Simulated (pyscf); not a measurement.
Insertion: CH₄ + :HC–O–SiH₃ [singlet] → H₃C–CH₂–O–SiH₃

Gas phase, singlet surface, charge 0. Bonds broken: C1–H9. Bonds formed: C1–C2, C2–H9. Single points on ωB97X-D3(BJ)/def2-SVP structures (PySCF, gas phase). MP2 and CC: frozen core, UHF for open shells. ΔMP2 is the change of the MP2 total energy from the triple- to the quadruple-zeta basis.

Transition state (Å):

```xyz
12

C      1.5644     0.2078     0.3621
C     -0.4047     0.5405     1.1177
O     -0.8239     1.5669     0.3280
H      1.7175    -0.3876    -0.5511
H      2.2156    -0.1308     1.1784
H      1.6765     1.2759     0.1513
H      0.0805     0.9430     2.0230
Si    -1.9204     1.1184    -0.8847
H      0.3656    -0.2851     0.5858
H     -2.2141     2.3620    -1.6440
H     -1.2791     0.1125    -1.7788
H     -3.1639     0.5613    -0.2911
```

One imaginary mode, 1082i cm⁻¹; descent along it reached the two sides named, in the forms told below.

| bond | change | reactant side (Å) | saddle | product side |
|---|---|---|---|---|
| C1–H9 | breaks | 1.100 | 1.315 | 2.169 |
| C1–C2 | forms | 3.5 | 2.135 | 1.521 |
| C2–H9 | forms | 2.9 | 1.248 | 1.108 |

The separated carbene was computed in its cis form (H and Si on the same side of the C–O bond), while the saddle holds it trans. Barriers and reaction energies, thermal ones too, therefore count from the cis carbene. The trans form is probably the lower one, and from it the barrier would be higher.

Electronic energies relative to the separated reactants (kcal/mol):

```json
[
 {"level": "ωB97X-D3(BJ)/def2-TZVP", "barrier": "13.0", "reaction energy": "-78.6", "reverse barrier": "91.6"},
 {"level": "PBE/def2-TZVP", "barrier": "4.2", "reaction energy": "-77.3", "reverse barrier": "81.5"},
 {"level": "r²SCAN/def2-TZVP", "barrier": "4.3", "reaction energy": "-80.3", "reverse barrier": "84.7"},
 {"level": "B3LYP-D3(BJ)/def2-TZVP", "barrier": "10.3", "reaction energy": "-76.1", "reverse barrier": "86.4"},
 {"level": "PBE0-D3(BJ)/def2-TZVP", "barrier": "6.2", "reaction energy": "-82.3", "reverse barrier": "88.5"},
 {"level": "M06-2X/def2-TZVP", "barrier": "11.7", "reaction energy": "-78.7", "reverse barrier": "90.4"},
 {"level": "ωB97M-D3(BJ)/def2-TZVP", "barrier": "13.1", "reaction energy": "-76.1", "reverse barrier": "89.2"},
 {"level": "HF/def2-TZVP", "barrier": "32.0", "reaction energy": "-68.3", "reverse barrier": "100.3"},
 {"level": "MP2/def2-QZVPP", "barrier": "8.2", "reaction energy": "-83.0", "reverse barrier": "91.2"},
 {"level": "CCSD/def2-TZVPP", "barrier": "15.4", "reaction energy": "-76.3", "reverse barrier": "91.6"},
 {"level": "CCSD(T)/def2-TZVPP", "barrier": "12.1", "reaction energy": "-76.5", "reverse barrier": "88.6"},
 {"level": "CCSD(T)/def2-TZVPP + ΔMP2(QZVPP)", "barrier": "11.5", "reaction energy": "-77.2", "reverse barrier": "88.7"}
]
```

With CCSD(T)/def2-TZVPP + ΔMP2(QZVPP) energies and thermal terms (ideal gas, 1 atm, RRHO with modes under 100 cm⁻¹ raised to 100, one conformer, R ln 2 for chiral ones without a mode under 150 cm⁻¹), in kcal/mol:

| T (K) | ΔH‡ | ΔG‡ | ΔH | ΔG |
|---|---|---|---|---|
| 298 | 11.9 | 21.7 | -72.3 | -61.8 |
| 600 | 12.0 | 31.6 | -72.5 | -51.0 |
| 900 | 12.6 | 41.3 | -72.0 | -40.3 |
| 1200 | 13.3 | 50.8 | -71.2 | -29.9 |

On the reactant side the descent ends in a complex (not fully relaxed), 6.3 kcal/mol under the separated species (with the carbene cis, so this is not a pure binding energy) and 19.3 kcal/mol under the saddle at ωB97X-D3(BJ)/def2-TZVP. :HC–O–SiH₃ [singlet], in the cis form, lies 45.0 kcal/mol over its isomer H₃C–O–SiH: [singlet] (electronic energy, ωB97M-D3(BJ)/def2-TZVP). H₃C–CH₂–O–SiH₃ lies 18.1 kcal/mol over its isomer H₃C–CH₂–SiH₂–OH (electronic energy, ωB97M-D3(BJ)/def2-TZVP). One saddle was located; it need not be the lowest between these sides. The CCSD(T) − MP2 part came from the unnamed code, without density fitting, on the same reference.
